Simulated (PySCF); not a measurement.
Calculation: TPSSh-D3(BJ)/def2-TZVP // PBE0-D3(BJ)/def2-TZVP (PySCF). Isolated molecules, 0 K electronic values unless said otherwise. One relaxed conformer stands for a flexible species; it need not be the lowest. 

Reference species (SMILES): `C(=O)[CH]C` (C–C–C–O torsion 180°) (neutral, multiplicity 2).

The highest occupied spin orbital comes out as -6.43 eV.

Changed species: `[NH2]` (radical fragment; the reference has radical fragment).

Task: Predict the effect on the highest occupied spin orbital.

Result: the highest occupied spin orbital drops by 1.41 eV, to -7.84 eV.
